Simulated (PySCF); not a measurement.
# C4H6 (Bicyclo[1.1.0]butane) at 6 levels

Aim: a comparison of 6 runs (HF/STO-3G, HF/3-21G, B3LYP/6-31G*, CAM-B3LYP/cc-pVDZ, wB97M-V/cc-pVDZ, SCS-MP2/cc-pVDZ) of C4H6 (Bicyclo[1.1.0]butane). Input form: a Python script.

The results are computed with PySCF 2.14.0.

1 further run of the same task is left out (set aside as unsound or not needed).

### Step 1. Starting point

C4H6 has 10 atoms, charge 0, and is taken as a singlet. SMILES: `C1C2CC12`. The C1–H5 distance was set to 1.950 Å, away from the relaxed value. At this shape a bond of the SMILES string is far longer than usual.

Bond lengths: C1–C2 1.495 Å, C2–C3 1.495 Å, C1–C4 1.496 Å, C2–C4 1.481 Å, C3–C4 1.495 Å, C1–H6 1.085 Å, C2–H7 1.068 Å, C3–H8 1.085 Å, C3–H9 1.083 Å, C4–H10 1.068 Å. Some angles: C1–C2–C3 96.1°, C1–C2–C4 60.3°, C3–C2–C4 60.3°, C2–C1–C4 59.4°, C2–C3–C4 59.4°, C1–C4–C2 60.3°, C1–C4–C3 96.1°, C2–C4–C3 60.3°, C1–C2–H7 131.9°, C3–C2–H7 131.9°.

### Step 2. The energy at HF/STO-3G (run 1)

Input file input.xyz:

```xyz
10
C4H6
C     -0.404717     0.575127     0.290084
C     -0.374187    -0.914113     0.419894
C      0.320693    -0.944753     1.743154
C      0.871043    -0.135833     0.612194
H     -0.600770     1.332410    -1.495810
H     -0.889727     1.158887     1.064914
H     -0.682727    -1.694053    -0.241966
H     -0.130777    -0.432093     2.585644
H      0.843353    -1.852803     2.018404
H      1.832003    -0.121843     0.146914
```

Input file input.py:

```python
from pyscf import gto

mol = gto.Mole()
mol.atom = 'input.xyz'
mol.max_memory = 1860
mol.basis = 'sto-3g'
mol.verbose = 3
mol.charge = 0
mol.build()

mf = mol.RHF()
mf.conv_tol = 1e-10
mf.kernel()
if not mf.converged:
    mf = mf.newton().run(mf.mo_coeff, mf.mo_occ)

e_final = mf.e_tot
print('Final energy', e_final)
```

Command:

```
$ OMP_NUM_THREADS=1 python input.py
```

Standard output:

```text
converged SCF energy = -152.78210603866
Final energy -152.78210603865955
```

It took 1.1 s on 1 thread of Intel Xeon at 2.70GHz, shared host; peak memory 0.12 GiB.

### Step 3. The energy at HF/3-21G (run 2)

Input file calc.py:

```python
from pyscf import gto

molecule = gto.M(
    atom='''
C   -0.404717   0.575127   0.290084
C   -0.374187  -0.914113   0.419894
C    0.320693  -0.944753   1.743154
C    0.871043  -0.135833   0.612194
H   -0.600770   1.332410  -1.495810
H   -0.889727   1.158887   1.064914
H   -0.682727  -1.694053  -0.241966
H   -0.130777  -0.432093   2.585644
H    0.843353  -1.852803   2.018404
H    1.832003  -0.121843   0.146914
''',
    verbose=3,
    spin=0,
    max_memory=1860,
    basis='3-21g',
)

hf = molecule.RHF()
hf.conv_tol = 1e-10
hf.kernel()
if not hf.converged:
    hf = hf.newton().run(hf.mo_coeff, hf.mo_occ)

e_final = hf.e_tot
print('E = %.10f Eh' % e_final)
```

Command:

```
$ OMP_NUM_THREADS=1 python calc.py
```

Standard output:

```text
converged SCF energy = -153.835050277587
E = -153.8350502776 Eh
```

It took 1.3 s on 1 thread of Intel Xeon at 2.70GHz, shared host; peak memory 0.12 GiB.

### Step 4. A single-point energy at B3LYP/6-31G(d) (spherical functions) (run 3)

Input file job.py:

```python
from pyscf import gto, dft

molecule = gto.Mole()
molecule.atom = '''
C     -0.404717     0.575127     0.290084
C     -0.374187    -0.914113     0.419894
C      0.320693    -0.944753     1.743154
C      0.871043    -0.135833     0.612194
H     -0.600770     1.332410    -1.495810
H     -0.889727     1.158887     1.064914
H     -0.682727    -1.694053    -0.241966
H     -0.130777    -0.432093     2.585644
H      0.843353    -1.852803     2.018404
H      1.832003    -0.121843     0.146914
'''
molecule.charge = 0
molecule.verbose = 4
molecule.max_memory = 1860
molecule.basis = '6-31g*'
molecule.build()

ks = dft.RKS(molecule, xc='b3lyp')
ks.grids.level = 5
ks.conv_tol = 1e-10
ks.kernel()
if not ks.converged:
    ks = ks.newton().run(ks.mo_coeff, ks.mo_occ)

e_final = ks.e_tot
print('Final energy', e_final)
```

Command:

```
$ OMP_NUM_THREADS=1 python job.py
```

Standard output:

```text
PySCF version 2.14.0

[... 78 lines left out ...]
converged SCF energy = -155.818300124091
Final energy -155.81830012409102
```

It took 19 s on 1 thread of Intel Xeon at 2.70GHz, shared host; peak memory 0.35 GiB.

Runs 4 to 5 aren't shown in full; the table further down has their settings and results.

### Step 5. A single-point energy at SCS-MP2/cc-pVDZ (run 6)

Input file job.py:

```python
from pyscf import gto, scf, mp

molecule = gto.M(
    atom='''
C     -0.404717     0.575127     0.290084
C     -0.374187    -0.914113     0.419894
C      0.320693    -0.944753     1.743154
C      0.871043    -0.135833     0.612194
H     -0.600770     1.332410    -1.495810
H     -0.889727     1.158887     1.064914
H     -0.682727    -1.694053    -0.241966
H     -0.130777    -0.432093     2.585644
H      0.843353    -1.852803     2.018404
H      1.832003    -0.121843     0.146914
''',
    verbose=3,
    basis='cc-pvdz',
    max_memory=1860,
)

hf = scf.RHF(molecule)
hf.conv_tol = 1e-10
hf.kernel()
if not hf.converged:
    hf = hf.newton().run(hf.mo_coeff, hf.mo_occ)

pt = mp.MP2(hf, frozen=4).run()
e_final = hf.e_tot + 1.2 * pt.e_corr_os + pt.e_corr_ss / 3
print('E(%s) = %.9f' % ('SCS-MP2', e_final))
```

Command:

```
$ OMP_NUM_THREADS=1 python job.py
```

Standard output:

```text
converged SCF energy = -154.73729084883
E(RMP2) = -155.300654713055  E_corr = -0.563363864224438
E(SCS-RMP2) = -155.295247061308  E_corr = -0.557956212478174
E(SCS-MP2) = -155.295247061
```

It took 2.9 s on 1 thread of Intel Xeon at 2.70GHz, shared host; peak memory 0.2 GiB.

### Step 6. Overview of the runs

```csv
run,level,integration grid,nlc grid,energy (Eh),dipole moment (D) of the reference,HOMO energy (eV),LUMO energy (eV),wall time
1,HF/STO-3G,–,–,-152.782106,0.63,-7.98,5.65,1.1 s
2,HF/3-21G,–,–,-153.835050,1.31,-9.79,2.73,1.3 s
3,B3LYP/6-31G* (spherical functions),5,–,-155.818300,1.36,-6.86,-1.51,19 s
4,CAM-B3LYP/cc-pVDZ,5,–,-155.724835,1.29,-8.52,-0.34,49 s
5,wB97M-V/cc-pVDZ,5,1,-155.741633,1.26,-9.36,0.56,2.4 min
6,SCS-MP2/cc-pVDZ,–,–,-155.295247,1.61,-9.83,2.25,2.9 s
```

### Step 7. Outcome

| quantity | value |
| --- | --- |
| run 6: total energy | -155.29525 Eh |
| run 6: dipole moment (Hartree–Fock density) | 1.61 D |
| run 6: HOMO energy (Hartree–Fock orbitals) | -9.83 eV |
| run 6: LUMO energy (Hartree–Fock orbitals) | 2.25 eV |
| run 6: HOMO–LUMO gap (Hartree–Fock orbitals) | 12.08 eV |
| run 6: correlation energy (4 core orbitals frozen) | -558.0 mEh |

**Reading.** Over runs 1, 2, 3, 4, 5 the dipole moment (its size) runs from 0.63 D (HF/STO-3G) to 1.36 D (B3LYP/6-31G*). The two ends differ in method and basis. Over runs 1, 2, 3, 4, 5 the HOMO–LUMO gap runs from 5.35 eV (B3LYP/6-31G*) to 13.63 eV (HF/STO-3G). Totals of different functionals can't be ranked against each other. In run 1 the basis is minimal, so the values are rough. In runs 1, 2, 3, 4, 5, 6 a closed-shell determinant meets a far-stretched bond, which it describes badly. All runs together took 3.6 min, the longest 2.4 min.
